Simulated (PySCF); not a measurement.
Gas-phase reaction: 4 C2H6 + C4H8 (1-butene) ⇌ 4 C3H8

Computed with PySCF and rigid-rotor harmonic-oscillator thermochemistry at 1 bar. 'Table' is the NASA 1993 thermochemical table (part measured, part estimated). S°(298 K) at PBE0/def2-TZVP differs from the NASA 1993 table for C4H8 (1-butene) (-15 J/mol/K); whether the harmonic model or the table's entry is off was not settled. † marks an energy on the PBE0/def2-TZVP geometry and frequencies; other levels use their own. MP2 freezes the core. 6-31G* has spherical d functions here. All species are closed-shell singlets. MP2 isn't extrapolated to the basis-set limit; its ΔH°(298 K) is -103.3 kJ in def2-SVP and -93.9 kJ in def2-TZVPP. The harmonic model lacks anharmonicity and excited electronic states, which grow with temperature; levels with a mode under 35 cm⁻¹ are left out. Internal rotation in C2H6, C4H8 (1-butene), C3H8 is treated as a harmonic vibration of one conformer, which makes the entropy rough.

```csv
level,"ΔH°(298 K), kJ",minus table,"ΔG°(2500 K), kJ"
table,-82.8,-,247.7
HF/6-31G*,-78.6,4.2,230.2
MP2/def2-SVP†,-103.3,-20.5,196.0
MP2/def2-TZVPP†,-93.9,-11.1,205.3
PBE/def2-SVP,-93.6,-10.8,208.6
PBE0/def2-SVP†,-104.7,-21.9,194.5
LDA/def2-TZVP†,-122.5,-39.7,176.7
ωB97M-V/def2-TZVP†,-88.1,-5.3,211.1
```
